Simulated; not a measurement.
One start relaxed at several levels (unnamed code in def2-TZVP; correlated levels with the program's default frozen cores; the program runs unrestricted): hydrogen chloride, multiplicity 3.

```xyz
2

Cl     0.6499    -0.0012    -0.0044
H     -0.6499     0.0012     0.0044
```
Charge 0, spin multiplicity 3.

MP2 started from a stationary point reached with r2SCANh/def2-TZVP; CCSD(T) started from a stationary point reached with r2SCANh/def2-TZVP. Bonds are judged by distance (1.2 times the sum of covalent radii, 1.32 for bridging hydrogen, 1.5 where pieces are held stiffly; atoms across a flat four-ring of two O, N, S or halogen bridges, and doubly bridged s-block atoms, are not joined).

The multiplicity alone is fixed; the levels may sit in different spatial states.

```csv
level,first stationary point,lowering from it (kcal/mol),final structure,point group,lowest mode (cm⁻¹),"rough cost (core-s, shared machine)"
r2SCANh,minimum,0.0,"complex of Cl + H (closest contact Cl···H 3.1 Å), [Cl].[H]",C∞v,155,20
CAM-B3LYP,minimum of the loosely bound pieces,0.0,"separated Cl + H (closest contact Cl···H 3.4 Å), [Cl].[H]",C∞v,100,10
MP2,shallow minimum of a very loose contact (lowest mode 29 cm⁻¹),0.0,"separated Cl + H (closest contact Cl···H 4.4 Å), [Cl].[H]",C∞v,29,10 (from a pre-relaxed start)
CCSD(T),shallow minimum of a very loose contact (lowest mode 28 cm⁻¹),0.0,"separated Cl + H (closest contact Cl···H 4.4 Å), [Cl].[H]",C∞v,28,100 (from a pre-relaxed start)
```

Which piece holds the spin is not read from the run.
r2SCANh: At this level the state lies 104.4 kcal/mol above the end found at multiplicity 1.
r2SCANh: At the end point <S²> = 2.01.
CAM-B3LYP: At this level the state lies 104.1 kcal/mol above the end found at multiplicity 1.
CAM-B3LYP: At the end point <S²> = 2.00.
CAM-B3LYP, MP2, CCSD(T): Distances between the pieces and their soft modes are only loosely converged.
MP2: At this level the state lies 102.0 kcal/mol above the end found at multiplicity 1.
MP2, CCSD(T): At the end point <S²> of the reference = 2.01.
CCSD(T): At this level the state lies 101.6 kcal/mol above the end found at multiplicity 1.
